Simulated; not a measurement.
Compare A (`CC1=C(F)C1`) with its isomer B (`CC1(F)C=C1`).

Computed with an electronic-structure code on PBE0-D4/def2-TZVP structures; ΔE is electronic, products minus reactants. CBS: MP2 limit from def2 TZ/QZ plus the TZ coupled-cluster correction, frozen cores. Functionals use def2-TZVPP. B3LYP here is the variant with VWN-RPA as its local correlation; programs differ in this.

(1) Which is lower in electronic energy at CCSD(T)/CBS, and by how much? (An estimate is asked.)

(2) Give E(B) − E(A) in kcal/mol with r2SCAN-D4, LDA (SPW92), B3LYP-D4, ωB97M-V, B3LYP, PBE0-D4, B2PLYP. (An estimate is asked.)

(3) Does the order hold for the free energy at 298.15 K (harmonic terms from PBE0-D4)? (Estimate.)

Largest T1 diagnostic: 0.011.

Results:

(1) The calculation gave: B, by 10.7 kcal/mol.

(2) Computed: r2SCAN-D4 -9.3, LDA (SPW92) -7.4, B3LYP-D4 -8.8, ωB97M-V -10.3, B3LYP -8.4, PBE0-D4 -8.2, B2PLYP -9.1. None reverses the order clearly.

(3) Computed: Yes: G(B) − G(A) = -10.9 kcal/mol.

In def2-TZVPP, CCSD(T) changes the Hartree–Fock value by +1.3 kcal/mol (the triples alone add +0.3 kcal/mol) and MP2 changes it by +1.4 kcal/mol. At CCSD(T), def2-SVP lies +2.6 kcal/mol from the extrapolated value and def2-TZVPP +1.1 kcal/mol.

Wall times of runs on species here (10 atoms): PBE0-D4/def2-TZVPP single point (2 runs), 3.3 to 4 s each; PBE0-D4/def2-TZVP vibrational analysis (2 runs), 3.1 to 3.4 min each. They ran on 2 threads of Arm Neoverse V1. The hosts were shared, so the times are rough. The program was a development build.
